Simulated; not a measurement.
Task: Name a neutral molecule of C, F, O and H with LUMO energy (PBE0/def2-TZVPP) between 0.55 and 0.85 eV and LUMO energy (B3LYP/def2-TZVPP) between 0.20 and 0.50 eV (PBE0-D4/def2-TZVP geometry).

Result: `OCOC(F)F` (0.77 eV, 0.36 eV); `OCC#CF` (0.63 eV, 0.28 eV); `FC1=COC1` (0.55 eV, 0.27 eV); `C=C(F)OC` (0.79 eV, 0.50 eV); `C/C(F)=C\O` (0.65 eV, 0.27 eV); `O/C=C(\O)F` (0.62 eV, 0.21 eV). Other molecules can fit too; these were computed, each in one conformer that needn't be the lowest.

B3LYP here is the variant with VWN-RPA as its local correlation; programs differ in this.

Wall times of runs on species here: PBE0-D4/def2-TZVP vibrational analysis (5 runs), 88 s to 2 min each. They ran on 2 to 4 threads of various Arm Neoverse and Intel Xeon processors. Shared hosts; development build.
